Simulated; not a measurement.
Input file for the program: R-wB97M-V/def2-TZVPPD on CH2F2 (SMILES FCF) with ghost functions. Files ending in .json are basis or fitting sets from the Basis Set Exchange.

Input:
```yaml
crystal:
  periodic: [false, false, false]
  atoms:
    - {symbol: F, position_ang: [0.35384288, -0.76144484, 3.35332530]}
    - {symbol: C, position_ang: [-0.46430787, 0.13831129, 3.97189869]}
    - {symbol: F, position_ang: [0.11999818, 1.36546091, 3.90791212]}
    - {symbol: H, position_ang: [-0.56564619, -0.14916661, 5.01949680]}
    - {symbol: H, position_ang: [-1.41258881, 0.17222954, 3.43423666]}
basis:
  gaussian:
    orbitals: def2-TZVPPD.json
    ghost_atoms:
      - {symbol: Si, position_ang: [0.23949382, -0.04746047, 0.12882247]}
      - {symbol: H, position_ang: [-1.01343314, 0.27948020, 0.84835367]}
      - {symbol: H, position_ang: [0.51101619, -1.49675428, 0.24324508]}
      - {symbol: H, position_ang: [1.35957001, 0.72867556, 0.70052599]}
      - {symbol: H, position_ang: [0.07057473, 0.30685597, -1.29997845]}
hamiltonian:
  xc: {name: wB97M-V}
scf: {lower_state_search: off}
```

The log:

```
WARN dft: RAYON_NUM_THREADS=2 ignored (pool sized by the plan → 2); use --threads N
Functional definition: wB97M-V
these checks for a lower state are left out or cut short: stability, starts, cluster_reference, orbital_swaps, neighbouring_geometries, increment
integrals: 0.25 GiB planned
1196 factors; their error is unknown
integrals: 0.29 GiB planned
367 factors; integrals over basis functions are off by at most 4.1e-5 eV
mean field: 1.91 GiB planned
mean field evaluation 1: about -6502.9385 eV, gradient 3.0e1 eV
mean field evaluation 2: about -6503.0296 eV, gradient 3.2e1 eV
mean field evaluation 4: about -6504.2122 eV, gradient 5.3e-1 eV
mean field evaluation 8: about -6504.2141 eV, gradient 4.3e-1 eV
mean field evaluation 16: about -6504.2143 eV, gradient 4.0e-6 eV
mean field -6504.21428297 eV, -239.0254661845 hartree, gradient 4.0e-6 eV, S^2 0.000000; 0 other end points of the search recorded, 0 dependent functions left out
reference -6504.21433725 eV, -239.0254681789 hartree; 13, 13 occupied and 254, 254 virtual orbitals, 1196 factors
Total energy: -6504.21433725 eV, -239.0254681789 hartree
Checks for a lower state left out: stability, starts, cluster_reference, orbital_swaps, neighbouring_geometries, increment
```

The calculation finished and met its thresholds.

Cost: around 8 core-seconds (rough).
